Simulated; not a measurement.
System: CH3Li, net charge 0, singlet state. SMILES: [Li][CH3]
Geometry: optimised at B3LYP-D3(BJ)/def2-TZVP.

Wanted: enthalpy of formation at 298 K, in kcal/mol. Terms: UHF or UKS for open shells; six Cartesian d functions in 6-31G* and its kin unless marked 5d; no spin-orbit coupling; dispersion terms only where a functional's name holds one; valence correlation only; non-relativistic. Basis-set limits of correlation are two-point, X^-3; Hartree-Fock from the larger set. First-principles rows: single points at B3LYP-D3(BJ) geometries, with unscaled harmonic terms from B3LYP/6-31G* at its own minima, enthalpies of formation by atomisation with measured atoms.

```tsv
species	coefficient	E at MP2/6-31G*, Eh	E at B3LYP/def2-TZVPD, Eh	H(298 K) - E, kcal/mol
[Li][CH3] (CH3Li)	+1	-47.16185	-47.42462	23.95
C atom	-1	-37.73297	-37.85953	-
H atom	-3	-0.49823	-0.50215	-
Li atom	-1	-7.43137	-7.49280	-
```

The atoms take no thermal term, since their enthalpies of formation at 0 K are used: the result is the sum of coefficient times E, plus the molecule's thermal term, plus number times (enthalpy of formation minus H(298) - H(0)) over the atoms. Measured values of the atoms (G2/97 table in ASE), kcal/mol:

```csv
atom,number,enthalpy of formation of the gas at 0 K,H(298) - H(0) of the element's standard state
C,1,169.98,0.25
H,3,51.63,1.01
Li,1,37.69,1.10
```

Coupled cluster is a level with limits of its own, used here on species with T1 under 0.025 (0.045 for open shells) and stable references: CCSD(T)/CBS(def2-TZVPPD,def2-QZVPPD). Value to compare with, CCSD(T)/CBS(def2-TZVPPD,def2-QZVPPD): 26.4 kcal/mol. 1 Eh = 627.5095 kcal/mol.

Compute it at each level from the table, and compare with CCSD(T)/CBS(def2-TZVPPD,def2-QZVPPD).


- MP2/6-31G*: the sum of coefficient times E is -0.50282 Eh, or -315.52 kcal/mol; the thermal terms add 23.95; the atoms' measured terms add 358.18. Result: 66.6 kcal/mol. Its difference against CCSD(T)/CBS(def2-TZVPPD,def2-QZVPPD) is 40.2 kcal/mol.
- B3LYP/def2-TZVPD: the sum of coefficient times E is -0.56584 Eh, or -355.07 kcal/mol; the thermal terms add 23.95; the atoms' measured terms add 358.18. Result: 27.1 kcal/mol. Its difference against CCSD(T)/CBS(def2-TZVPPD,def2-QZVPPD) is 0.7 kcal/mol.
